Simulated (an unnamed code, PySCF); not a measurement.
A molecule has these computed properties:

* **dipole moment (HF/def2-TZVPD, PySCF; gas phase, geometry ωB97X-D3(BJ)/def2-TZVP)**: 1.33 D
* **mean static polarisability (B3LYP/def2-TZVPD, PySCF; gas phase, geometry ωB97X-D3(BJ)/def2-TZVP)**: 24.2 bohr³
* **vertical ionisation energy (to the doublet) (RI-MP2/CBS(aug-cc-pV(T+d)Z,aug-cc-pV(Q+d)Z)+[CCSD(T)-MP2]/aug-cc-pV(T+d)Z, the unnamed code; geometry B3LYP-D3(BJ)/def2-TZVP (unnamed code). Frozen core, no spin-orbit coupling)**: 10.46 eV
* **mean static polarisability (HF/def2-TZVPD, PySCF; gas phase, geometry ωB97X-D3(BJ)/def2-TZVP)**: 22.0 bohr³
* **atomisation energy De (CCSD(T)/CBS(cc-pV(T+d)Z,cc-pV(Q+d)Z), the unnamed code; geometry B3LYP-D3(BJ)/def2-TZVP (unnamed code). Frozen core, no spin-orbit coupling)**: 175.5 kcal/mol
* **dipole moment (B3LYP/def2-TZVPD, PySCF; gas phase, geometry ωB97X-D3(BJ)/def2-TZVP)**: 1.03 D
* **highest occupied level (B3LYP/def2-TZVPD, PySCF; gas phase, geometry ωB97X-D3(BJ)/def2-TZVP)**: -7.08 eV
* **atomisation energy (CCSD(T)/CBS(cc-pV(Q+d)Z,cc-pV(5+d)Z) + [CCSDT(Q) - CCSD(T)]/cc-pV(T+d)Z + core + X2C, the unnamed code; electronic, to ground-state atoms. No spin-orbit coupling)**: 177.0 kcal/mol
* **orbital gap (B3LYP/def2-TZVPD, PySCF; gas phase, geometry ωB97X-D3(BJ)/def2-TZVP)**: 4.91 eV

**Question.** Which substance is it?
(A) CH3S (SMILES C[S], multiplicity 2)
(B) BF2+ (SMILES F[B+]F, charge +1)
(C) F2S (SMILES FSF)
(D) PbS (SMILES [S]=[Pb])

**Answer.** C, F2S (SMILES FSF). The others differ: PbS (SMILES [S]=[Pb]) has dipole moment 5.21 D (HF/def2-TZVPD, PySCF; gas phase, geometry B3LYP-D3(BJ)/def2-TZVP) and mean static polarisability 67.0 bohr³ (HF/def2-TZVPD, PySCF; gas phase, geometry B3LYP-D3(BJ)/def2-TZVP); CH3S (SMILES C[S], multiplicity 2) has dipole moment 1.70 D (B3LYP/def2-TZVPD, PySCF; gas phase, geometry r2SCAN-D4/def2-TZVP) and mean static polarisability 35.7 bohr³ (B3LYP/def2-TZVPD, PySCF; gas phase, geometry r2SCAN-D4/def2-TZVP); BF2+ (SMILES F[B+]F, charge +1) has highest occupied level -22.33 eV (B3LYP/def2-TZVPD, PySCF) and orbital gap 13.45 eV (B3LYP/def2-TZVPD, PySCF).
